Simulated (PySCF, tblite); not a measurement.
# C₂H₆O₃, a small molecule taken as a stand-in for a surface group (C site with back bonds C, O, O): NMR shifts, core binding energies and electronic excitations, part 2 of 2

tblite 0.8.0 and PySCF 2.14.0. Atoms count from 0, parts from 1.

### 5 X-ray photoelectron lines: SCAN, X2C

Job settings and geometry (Å):

```
{"job": {"kind": "xps", "holes": 5}, "charge": 0, "multiplicity": 1}
C     -0.245923    -0.098557     0.053789
C      1.256183     0.079951    -0.006646
O     -0.583791    -1.435715    -0.087888
O     -0.671883     0.397267     1.279966
O     -0.905065     0.559309    -0.996955
H      1.524367     1.131078     0.170873
H      1.618430    -0.231799    -0.994297
H      1.730466    -0.536861     0.767809
H     -1.269300    -1.468820    -0.765812
H     -1.569562     0.068112     1.413596
H     -0.850612     1.505923    -0.825573
```

Level: delta-SCF UKS SCAN, pcX-2 on the ionised atom, pcseg-1 elsewhere, spin-free X2C.

Output:

```text
ground state, core basis on atom 0 (C), 131 functions
  cycle   1  E = -305.35478690  |g| = 9.94e-01
  cycle   2  E = -305.11977545  |g| = 1.50e+00
  cycle   3  E = -305.53274056  |g| = 1.00e-01
  cycle   4  E = -305.53449290  |g| = 4.37e-02
  cycle   5  E = -305.53495677  |g| = 6.66e-03
  cycle   6  E = -305.53496115  |g| = 4.98e-03
  cycle   7  E = -305.53496395  |g| = 9.71e-04
  cycle   8  E = -305.53496370  |g| = 2.81e-04
  E(ground) = -305.54745626 Eh
hole in C 1s of atom 0
  cycle   1  E = -294.13998511  |g| = 1.51e+00
  cycle   2  E = -292.84304914  |g| = 2.35e+00
  cycle   3  E = -294.61294381  |g| = 4.46e-01
  cycle   4  E = -294.66640770  |g| = 2.11e-01
  cycle   5  E = -294.68127306  |g| = 4.90e-02
  cycle   6  E = -294.68223221  |g| = 9.35e-03
  cycle   7  E = -294.68226627  |g| = 8.19e-03
  cycle   8  E = -294.68229440  |g| = 3.30e-03
  cycle   9  E = -294.68230216  |g| = 1.92e-03
  cycle  10  E = -294.68230449  |g| = 5.45e-04
  cycle  11  E = -294.68230506  |g| = 1.63e-04
  E(ion) = -294.69402959 Eh   <S^2> = 0.7754   hole on atom = 1.000   binding energy = 295.337 eV
ground state, core basis on atom 1 (C), 131 functions
  cycle   1  E = -305.52455372  |g| = 5.99e-02
  cycle   2  E = -305.52450905  |g| = 2.75e-02
  cycle   3  E = -305.52457310  |g| = 2.13e-02
  cycle   4  E = -305.52466768  |g| = 2.46e-03
  cycle   5  E = -305.52466771  |g| = 7.92e-04
  cycle   6  E = -305.52466758  |g| = 1.02e-04
  E(ground) = -305.53810777 Eh
hole in C 1s of atom 1
  cycle   1  E = -294.28683630  |g| = 1.50e+00
  cycle   2  E = -293.74702781  |g| = 1.74e+00
  cycle   3  E = -294.79108955  |g| = 3.49e-01
  cycle   4  E = -294.82010158  |g| = 2.13e-01
  cycle   5  E = -294.83594863  |g| = 3.82e-02
  cycle   6  E = -294.83632709  |g| = 1.68e-02
  cycle   7  E = -294.83641243  |g| = 8.41e-03
  cycle   8  E = -294.83644084  |g| = 2.07e-03
  cycle   9  E = -294.83644325  |g| = 9.77e-04
  cycle  10  E = -294.83644402  |g| = 3.36e-04
  E(ion) = -294.84987718 Eh   <S^2> = 0.7675   hole on atom = 1.000   binding energy = 290.842 eV
ground state, core basis on atom 2 (O), 131 functions
  cycle   1  E = -305.55367362  |g| = 9.35e-02
  cycle   2  E = -305.55357188  |g| = 3.57e-02
  cycle   3  E = -305.55346771  |g| = 4.41e-02
  cycle   4  E = -305.55378511  |g| = 3.84e-03
  cycle   5  E = -305.55378827  |g| = 9.68e-04
  cycle   6  E = -305.55378823  |g| = 1.51e-04
  E(ground) = -305.56541151 Eh
hole in O 1s of atom 2
  cycle   1  E = -284.94080278  |g| = 2.22e+00
  cycle   2  E = -284.42896207  |g| = 2.23e+00
  cycle   3  E = -285.64831530  |g| = 5.25e-01
  cycle   4  E = -285.69440577  |g| = 3.48e-01
  cycle   5  E = -285.73755382  |g| = 4.76e-02
  cycle   6  E = -285.73816345  |g| = 2.24e-02
  cycle   7  E = -285.73834824  |g| = 7.51e-03
  cycle   8  E = -285.73836633  |g| = 2.85e-03
  cycle   9  E = -285.73837028  |g| = 8.19e-04
  cycle  10  E = -285.73836976  |g| = 2.05e-04
  E(ion) = -285.75109380 Eh   <S^2> = 0.7617   hole on atom = 1.000   binding energy = 539.175 eV
ground state, core basis on atom 3 (O), 131 functions
  cycle   1  E = -305.55350286  |g| = 1.02e-01
  cycle   2  E = -305.55273800  |g| = 8.12e-02
  cycle   3  E = -305.55342422  |g| = 5.15e-02
  cycle   4  E = -305.55389103  |g| = 3.87e-03
  cycle   5  E = -305.55389274  |g| = 1.42e-03
  cycle   6  E = -305.55389359  |g| = 1.59e-04
  E(ground) = -305.56518748 Eh
hole in O 1s of atom 3
  cycle   1  E = -284.94176449  |g| = 2.22e+00
  cycle   2  E = -284.37536410  |g| = 2.27e+00
  cycle   3  E = -285.62801305  |g| = 5.79e-01
  cycle   4  E = -285.68613299  |g| = 3.88e-01
  cycle   5  E = -285.73990320  |g| = 4.53e-02
  cycle   6  E = -285.74055097  |g| = 1.42e-02
  cycle   7  E = -285.74064180  |g| = 4.71e-03
  cycle   8  E = -285.74065422  |g| = 1.36e-03
  cycle   9  E = -285.74065521  |g| = 4.23e-04
  E(ion) = -285.75368587 Eh   <S^2> = 0.7627   hole on atom = 1.000   binding energy = 539.098 eV
ground state, core basis on atom 4 (O), 131 functions
  cycle   1  E = -305.55348158  |g| = 1.04e-01
  cycle   2  E = -305.55250312  |g| = 9.00e-02
  cycle   3  E = -305.55346085  |g| = 5.17e-02
  cycle   4  E = -305.55393100  |g| = 5.11e-03
  cycle   5  E = -305.55393344  |g| = 1.11e-03
  cycle   6  E = -305.55393451  |g| = 1.32e-04
  E(ground) = -305.56544828 Eh
hole in O 1s of atom 4
  cycle   1  E = -284.93469843  |g| = 2.22e+00
  cycle   2  E = -284.35972493  |g| = 2.28e+00
  cycle   3  E = -285.61682066  |g| = 5.91e-01
  cycle   4  E = -285.67647019  |g| = 4.03e-01
  cycle   5  E = -285.73439587  |g| = 5.36e-02
  cycle   6  E = -285.73499739  |g| = 3.38e-02
  cycle   7  E = -285.73542154  |g| = 6.51e-03
  cycle   8  E = -285.73543406  |g| = 2.93e-03
  cycle   9  E = -285.73543738  |g| = 6.94e-04
  cycle  10  E = -285.73543863  |g| = 1.87e-04
  E(ion) = -285.74825169 Eh   <S^2> = 0.7621   hole on atom = 1.000   binding energy = 539.253 eV
```

Run time: 25 s. Hardware: 1 thread of Arm Neoverse V1, shared host; peak memory 0.46 GiB.

Binding energies by hole, beside the orbital energy of the ground state; the difference holds orbital relaxation and, for a density functional, its self-interaction error:

| hole | stands for | environment | ΔSCF (eV) | −ε (eV) | ⟨S²⟩ |
| --- | --- | --- | --- | --- | --- |
| C1s on C0 | C0 | carbon bonded to C, 3 O | 295.34 | 277.7 | 0.775 |
| C1s on C1 | C1 | carbon bonded to C, 3 H | 290.84 | 273.4 | 0.767 |
| O1s on O2 | O2 | oxygen bonded to C, H | 539.18 | 516.9 | 0.762 |
| O1s on O3 | O3 | oxygen bonded to C, H | 539.10 | 516.9 | 0.763 |
| O1s on O4 | O4 | oxygen bonded to C, H | 539.25 | 517.1 | 0.762 |

### 6 Excited states and response: CAM-B3LYP/def2-SVPD

Same as in step 5 but for these lines:

```diff
@@ -1,2 +1,2 @@
-{"job": {"kind": "xps", "holes": 5}, "charge": 0, "multiplicity": 1}
+{"job": {"kind": "uv", "xc": "CAM-B3LYP", "basis": "def2-SVPD", "nstates": 6, "ntriplets": 2, "ip": true}, "charge": 0, "multiplicity": 1}
 C     -0.245923    -0.098557     0.053789
```

With the program's defaults for keys left out, this is: TDDFT CAM-B3LYP/def2-SVPD, vertical, gas phase, core orbitals frozen in the response.

Output:

```text
coarse grid: 9152 points
cycle   1  E = -304.9402123193  dE =  7.831e-01  |g| = 9.969e-01  |ddm| = 5.119e+00
cycle   2  E = -304.8934610685  dE =  4.675e-02  |g| = 1.162e+00  |ddm| = 5.928e+00
cycle   3  E = -305.1260499164  dE = -2.326e-01  |g| = 5.100e-02  |ddm| = 3.016e+00
cycle   4  E = -305.1265103375  dE = -4.604e-04  |g| = 2.040e-02  |ddm| = 1.743e-01
cycle   5  E = -305.1266030966  dE = -9.276e-05  |g| = 5.826e-03  |ddm| = 6.481e-02
cycle   6  E = -305.1266101856  dE = -7.089e-06  |g| = 1.817e-03  |ddm| = 1.209e-02
final grid: 88272 points
cycle   7  E = -305.1946571423  dE = -3.150e-05  |g| = 3.291e-03  |ddm| = 8.694e-02
cycle   8  E = -305.1946568372  dE =  3.052e-07  |g| = 3.723e-03  |ddm| = 1.612e-02
cycle   9  E = -305.1946593998  dE = -2.563e-06  |g| = 3.668e-04  |ddm| = 7.260e-03
cycle  10  E = -305.1946594220  dE = -2.226e-08  |g| = 1.884e-04  |ddm| = 9.078e-04
cycle  11  E = -305.1946594303  dE = -8.245e-09  |g| = 2.649e-05  |ddm| = 5.132e-04
cycle  12  E = -305.1946594304  dE = -1.582e-10  |g| = 1.331e-05  |ddm| = 5.680e-05
converged SCF energy = -305.1946594304

Static polarisability (au): isotropic 41.016, principal 39.768 40.418 42.861

Singlet excitations
state   eV       nm        f      main configurations
  1   7.6007    163.1   0.01209   H->L 0.77, H-1->L 0.12
  2   7.8596    157.7   0.06347   H-1->L 0.73, H->L 0.11
  3   8.4353    147.0   0.01374   H-2->L 0.39, H->L+2 0.29, H-1->L+1 0.19
  4   8.7426    141.8   0.00648   H->L+1 0.69, H-2->L 0.11
  5   9.0121    137.6   0.00708   H->L+2 0.38, H-1->L+1 0.35
  6   9.1826    135.0   0.02065   H-2->L 0.29, H-1->L+2 0.21, H-1->L+1 0.20

Triplet excitations (Tamm-Dancoff, eV): 7.3383 7.5638
Vertical ionisation energy (delta-SCF) = 11.1834 eV
```

It took 83 s on 1 thread of Arm Neoverse V1, shared host; peak memory 0.8 GiB.

Frontier orbitals and where they lie:

| orbital | eV | atoms |
| --- | --- | --- |
| HOMO−3 | -12.29 | O3 33 %, O2 29 %, O4 13 % |
| HOMO−2 | -11.20 | O3 29 %, O4 26 %, O2 21 % |
| HOMO−1 | -10.34 | O4 49 %, O3 14 %, C1 11 % |
| HOMO | -10.07 | O3 39 %, O2 38 %, O4 10 % |
| LUMO | 0.85 | O4 19 %, O3 14 %, O2 13 % |
| LUMO+1 | 1.85 | O4 29 %, O3 17 %, O2 16 % |
| LUMO+2 | 2.13 | O3 27 %, O2 26 %, O4 14 % |

With each of the 6 states as a Gaussian band of 0.4 eV half-width at 1/e, the curve within the window shown has maxima at 158 nm (ε 3,000), 137 nm (ε 1,200) L/(mol cm). Beyond the last state computed it falls off for lack of states. The curve at chosen wavelengths:

(nm, ε (L/mol/cm)): (131, 557), (133, 895), (135, 1148), (137, 1233), (138, 1216), (140, 1121), (142, 1024), (144, 984), (146, 1021), (148, 1162), (149, 1283), (151, 1640), (153, 2112), (155, 2585), (157, 2902), (159, 2953), (160, 2869), (162, 2520), (164, 2023), (166, 1494), (168, 1024), (170, 656), (171, 512), (173, 299), (175, 166), (177, 87)

Ground-state properties from the same run:

| property | computed |
| --- | --- |
| dipole moment (D) | 1.44 |
| polarisability (Å³) | 6.08 |
| HOMO–LUMO gap (eV) | 10.92 |
| −ε(HOMO) (eV) | 10.07 |

### 7 Results

This closing draws on all 2 parts.

| quantity | value |
| --- | --- |
| point group | C1 |
| rotational constants (main isotopes) | 5.48, 5.14, 5.02 GHz |
| 13C shifts against TMS (PBE0/pcSseg-2) | 114.5, 28.5 ppm |
| 1H shifts against TMS (PBE0/pcSseg-2) | 2.32, 1.75, 1.71, 1.71, 1.35, 1.31 ppm |
| 17O shifts against H2O (PBE0/pcSseg-2) | 141.6, 135.9, 114.7 ppm |
| O1s binding energies, SCAN/pcX-2 | O4 539.25, O2 539.18, O3 539.10 eV |
| C1s binding energies, SCAN/pcX-2 | C0 295.34, C1 290.84 eV |
| lowest singlet (CAM-B3LYP/def2-SVPD) | 7.60 eV (163 nm), f = 0.012 |
| brightest single state of those computed | state 2, 7.86 eV, f = 0.063 |
| lowest triplet | 7.34 eV |
| vertical ionisation energy (ΔSCF) | 11.18 eV |

**Reading.** The start of the PBE0/def2-SVP relaxation was shaken at random by about 0.01 Å, so part of the energy gained, and of the first lengths quoted, undoes that. Over 7 steps the energy fell by 0.133 eV; of the close pairs, O3–H9 changed most, 1.002 to 0.965 Å (PBE0/def2-SVP). Hydrogens of an XH3 group are listed apart at this fixed geometry; free rotation makes them one line at their mean. At SCAN/pcX-2: O4 (oxygen bonded to C, H) binds its O1s electron 0.15 eV more tightly than O3 (oxygen bonded to C, H). At SCAN/pcX-2: C0 (carbon bonded to C, 3 O) binds its C1s electron 4.50 eV more tightly than C1 (carbon bonded to C, 3 H). The lowest singlet, at 7.60 eV, is HOMO→LUMO 0.77, HOMO−1→LUMO 0.12 and is weak; of the 6 states computed, the strongest absorption comes from state 2 at 7.86 eV. The lowest triplet lies 0.26 eV below the lowest singlet (triplets in Tamm-Dancoff, singlets in full TDDFT). The orbital energy would give 10.07 eV for ionisation, ΔSCF gives 11.18 eV. A capped cluster stands for the solid here, so long-range fields and strain are missing, and bands or shifts of the capping hydrogens have no counterpart in it.
